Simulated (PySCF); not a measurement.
Method: PBE0-D3(BJ)/def2-TZVP run with PySCF. All species are isolated molecules in the gas phase. One relaxed conformer stands for a flexible species; it need not be the lowest. 

Reference species (SMILES): `CN(C)C` (neutral, multiplicity 1).

* **HOMO**: -6.15 eV
* **HOMO–LUMO gap**: 7.33 eV

Changed species: `CCCN`.

Question: Give the shifts of the HOMO and HOMO–LUMO gap.

Answer: the HOMO drops by 0.61 eV, to -6.76 eV; the HOMO–LUMO gap goes up by 0.55 eV, to 7.88 eV.
